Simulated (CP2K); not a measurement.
# revPBE-D3(BJ)/TZV2P-MOLOPT-PBE-GTH (core potential) run of NO2F (nitryl fluoride)

What is the energy change on altering one bond length of NO2F (nitryl fluoride) at revPBE-D3(BJ)/TZV2P-MOLOPT-PBE-GTH (core potential)? 

The calculation is run with CP2K 2026.2.

3 further runs of the same task are left out: 1 that didn't finish, 2 set aside as unsound or not needed.

### Step 1. Starting point

NO2F has 4 atoms, charge 0, and is taken as a singlet. As SMILES, `O=[N+]([O-])F`. The coordinates come from a PBE0-D4/def2-TZVP relaxation.

Bond lengths: O1–N2 1.170 Å, N2–O3 1.170 Å, N2–F4 1.442 Å. Angles: O1–N2–O3 135.6°, O1–N2–F4 112.2°, O3–N2–F4 112.2°.

### Step 2. The energy at revPBE-D3(BJ)/TZV2P-MOLOPT-PBE-GTH (core potential)

The input, molecule.xyz:

```xyz
4

O      0.188290     0.469930     1.120250
N      0.079720    -0.071800     0.089140
O      0.476580    -1.068680    -0.376880
F     -0.744590     0.670550    -0.832510
```

The input, mol.inp:

```
&global
  project mol
  run_type ENERGY
  print_level MEDIUM
&end global

&force_eval
  method Quickstep
  &dft
    basis_set_file_name BASIS_MOLOPT_UZH
    potential_file_name POTENTIAL_UZH
    ! Quickstep
    &qs
      method GPW
      eps_default 1.0E-10
    &end qs
    &mgrid
      cutoff 400
      rel_cutoff 50
      ngrids 4
    &end mgrid
    &poisson
      periodic NONE
      poisson_solver MULTIPOLE
    &end poisson
    ! self-consistent field
    &scf
      scf_guess ATOMIC
      eps_scf 1.0E-06
      max_scf 40
      &ot
        minimizer DIIS
        preconditioner FULL_ALL
      &end ot
      &outer_scf
        eps_scf 1.0E-06
        max_scf 8
      &end outer_scf
    &end scf
    ! functional
    &xc
      &xc_functional
        &pbe
          parametrization REVPBE
        &end pbe
      &end xc_functional
      &vdw_potential
        potential_type PAIR_POTENTIAL
        &pair_potential
          type DFTD3(BJ)
          parameter_file_name dftd3.dat
          reference_functional revPBE
          r_cutoff 15
        &end pair_potential
      &end vdw_potential
    &end xc
    ! extra output
    &print
      &moments
        periodic F
        reference COM
        max_moment 1
      &end moments
      &mo_cubes
        nlumo 5
        nhomo -1
        write_cube F
      &end mo_cubes
      &hirshfeld OFF
      &end hirshfeld
    &end print
  &end dft
  ! atoms, cell and kinds
  &subsys
    ! vacuum box
    &cell
      abc 8.2 8.7 9
      periodic NONE
    &end cell
    &topology
      coord_file_name molecule.xyz
      coord_file_format XYZ
      &center_coordinates
      &end center_coordinates
    &end topology
    &kind O
      basis_set TZV2P-MOLOPT-PBE-GTH-q6
      potential GTH-PBE-q6
    &end kind
    &kind N
      basis_set TZV2P-MOLOPT-PBE-GTH-q5
      potential GTH-PBE-q5
    &end kind
    &kind F
      basis_set TZV2P-MOLOPT-PBE-GTH-q7
      potential GTH-PBE-q7
    &end kind
  &end subsys
&end force_eval
```

The run is started by

```
$ OMP_NUM_THREADS=1 cp2k.psmp mol.inp > mol.out
```

Output:

```text
CP2K| version string:                                       CP2K version 2026.2
[...]
 GLOBAL| Method name                                                        CP2K
[...]
 GLOBAL| Run type                                                         ENERGY
[...]
 DFT| Spin restricted Kohn-Sham (RKS) calculation                            RKS
 DFT| Multiplicity                                                             1
[...]
 DFT| Charge                                                                   0
[...]
 FUNCTIONAL| PBE:
[...]
 QS| Method:                                                                 GPW
[...]
 QS| Density cutoff [a.u.]:                                                200.0
[...]
 QS| Relative density cutoff [a.u.]:                                        25.0
[...]
                             - Atoms:                                          4
[...]
                             - Spherical basis functions:                    116
[...]
 Number of electrons:                                                         24
[...]
     1 OT DIIS     0.15E+00    0.6     0.17134790       -63.4159949609 -6.34E+01
[...]
     4 OT DIIS     0.15E+00    0.7     0.00000078       -66.1748810244 -2.36E-10
  *** SCF run converged in     4 steps ***
[...]
  Overlap energy of the core charge distribution:               0.00000009784037
  Self energy of the core charge distribution:               -172.28412571553906
  Core Hamiltonian energy:                                     49.09431670621828
  Hartree energy:                                              71.19085048256605
  Exchange-correlation energy:                                -14.17189967223691
  Dispersion energy:                                           -0.00402292327968
  Total energy:                                               -66.17488102443096
[...]
                     Mulliken Population Analysis
 #  Atom  Element  Kind  Atomic population                           Net charge
       1     O        1          6.575290                             -0.575290
       2     N        2          3.577546                              1.422454
       3     O        1          6.574871                             -0.574871
       4     F        3          7.272293                             -0.272293
 # Total charge                             24.000000                 -0.000000
[...]
  Dipole moment [Debye]
    X=  0.2046785E+00 Y= -0.1831517E+00 Z=  0.2267137E+00  Total=      0.3561417
[...]
 WARNING : did not converge in ot_eigensolver
 number of iterations          299  exceeded maximum
 current gradient / target gradient   1.6998556664674092E-003  /    1.0000000000000001E-005
[...]
 HOMO - LUMO gap [eV] :    4.864401
 ENERGY| Total FORCE_EVAL ( QS ) energy [hartree]            -66.174881024430960
[...]
```

Wall time 31 s (1 thread of Arm Neoverse V2, shared host); peak memory 0.59 GiB.

### Step 3. The distorted shape, same level

The input, job.inp:

```
&GLOBAL
   PROJECT_NAME job
   RUN_TYPE ENERGY
   PRINT_LEVEL MEDIUM
&END GLOBAL

&FORCE_EVAL
   METHOD QUICKSTEP
   &DFT
      BASIS_SET_FILE_NAME BASIS_MOLOPT_UZH
      POTENTIAL_FILE_NAME POTENTIAL_UZH
      &QS
         METHOD GPW
         EPS_DEFAULT 1.0E-10
      &END QS
      &MGRID
         CUTOFF 400
         REL_CUTOFF 50
         NGRIDS 4
      &END MGRID
      &POISSON
         PERIODIC NONE
         POISSON_SOLVER MULTIPOLE
      &END POISSON
      &SCF
         SCF_GUESS ATOMIC
         EPS_SCF 1.0E-06
         MAX_SCF 50
         &OT
            MINIMIZER DIIS
            PRECONDITIONER FULL_ALL
         &END OT
         &OUTER_SCF
            EPS_SCF 1.0E-06
            MAX_SCF 10
         &END OUTER_SCF
      &END SCF
      &XC
         &XC_FUNCTIONAL
            &PBE
               PARAMETRIZATION REVPBE
            &END PBE
         &END XC_FUNCTIONAL
         &VDW_POTENTIAL
            POTENTIAL_TYPE PAIR_POTENTIAL
            &PAIR_POTENTIAL
               TYPE DFTD3(BJ)
               PARAMETER_FILE_NAME dftd3.dat
               REFERENCE_FUNCTIONAL revPBE
               R_CUTOFF 15
            &END PAIR_POTENTIAL
         &END VDW_POTENTIAL
      &END XC
      &PRINT
         &MOMENTS
            PERIODIC F
            REFERENCE COM
            MAX_MOMENT 1
         &END MOMENTS
         &MO_CUBES
            NLUMO 5
            NHOMO -1
            WRITE_CUBE F
         &END MO_CUBES
         &HIRSHFELD OFF
         &END HIRSHFELD
      &END PRINT
   &END DFT
   &SUBSYS
      &CELL
         ABC 8.3 8.9 9.1
         PERIODIC NONE
      &END CELL
      &COORD
         O      0.311961     0.358556     1.258525
         N      0.203391    -0.183174     0.227415
         O      0.600251    -1.180054    -0.238605
         F     -0.744590     0.670550    -0.832510
      &END COORD
      &TOPOLOGY
         &CENTER_COORDINATES
         &END CENTER_COORDINATES
      &END TOPOLOGY
      &KIND O
         BASIS_SET TZV2P-MOLOPT-PBE-GTH-q6
         POTENTIAL GTH-PBE-q6
      &END KIND
      &KIND N
         BASIS_SET TZV2P-MOLOPT-PBE-GTH-q5
         POTENTIAL GTH-PBE-q5
      &END KIND
      &KIND F
         BASIS_SET TZV2P-MOLOPT-PBE-GTH-q7
         POTENTIAL GTH-PBE-q7
      &END KIND
   &END SUBSYS
&END FORCE_EVAL
```

The run is started by

```
$ OMP_NUM_THREADS=1 cp2k.psmp -i job.inp -o job.out
```

Output, cut to the lines that bear on the results:

```text
CP2K| version string:                                       CP2K version 2026.2
[...]
 GLOBAL| Method name                                                        CP2K
[...]
 GLOBAL| Run type                                                         ENERGY
[...]
 DFT| Spin restricted Kohn-Sham (RKS) calculation                            RKS
 DFT| Multiplicity                                                             1
[...]
 DFT| Charge                                                                   0
[...]
 FUNCTIONAL| PBE:
[...]
 QS| Method:                                                                 GPW
[...]
 QS| Density cutoff [a.u.]:                                                200.0
[...]
 QS| Relative density cutoff [a.u.]:                                        25.0
[...]
                             - Atoms:                                          4
[...]
                             - Spherical basis functions:                    116
[...]
 Number of electrons:                                                         24
[...]
     1 OT DIIS     0.15E+00    0.6     0.15426978       -63.6786623426 -6.37E+01
[...]
     4 OT DIIS     0.15E+00    0.7     0.00000055       -66.1750886219 -1.28E-09
  *** SCF run converged in     4 steps ***
[...]
  Overlap energy of the core charge distribution:               0.00000009784012
  Self energy of the core charge distribution:               -172.28412571553906
  Core Hamiltonian energy:                                     48.81709254483877
  Hartree energy:                                              71.38852552853452
  Exchange-correlation energy:                                -14.09259340209250
  Dispersion energy:                                           -0.00398767543567
  Total energy:                                               -66.17508862185385
[...]
                     Mulliken Population Analysis
 #  Atom  Element  Kind  Atomic population                           Net charge
       1     O        1          6.494519                             -0.494519
       2     N        2          3.662074                              1.337926
       3     O        1          6.493753                             -0.493753
[...]
  Dipole moment [Debye]
    X=  0.9149197E+00 Y= -0.8192222E+00 Z=  0.1018383E+01  Total=      1.5954020
[...]
 HOMO - LUMO gap [eV] :    4.523469
 ENERGY| Total FORCE_EVAL ( QS ) energy [hartree]            -66.175088621853845
[...]
```

Wall time 38 s (1 thread of Arm Neoverse V2, shared host); peak memory 0.59 GiB.

### Step 4. Summary of results

At revPBE-D3(BJ)/TZV2P-MOLOPT-PBE-GTH (core potential):

```
                                                         quantity          value
                                        first shape: total energy   -66.17488 Eh
                                       first shape: dipole moment         0.36 D
                                         first shape: HOMO energy       -8.44 eV
                                         first shape: LUMO energy       -3.58 eV
                                       first shape: HOMO–LUMO gap        4.86 eV
                                   first shape: dispersion energy  -10.56 kJ/mol
                                    distorted shape: total energy   -66.17509 Eh
                                   distorted shape: dipole moment         1.60 D
                                     distorted shape: HOMO energy       -8.67 eV
                                     distorted shape: LUMO energy       -4.15 eV
                                   distorted shape: HOMO–LUMO gap        4.52 eV
                               distorted shape: dispersion energy  -10.47 kJ/mol
energy change with the N2–F4 bond stretched from 1.442 to 1.659 Å      -0.006 eV
```

What this shows: With the N2–F4 bond stretched from 1.442 to 1.659 Å the energy falls by 0.01 eV (0.5 kJ/mol). The first shape isn't relaxed at this level, so the change isn't measured from a minimum.
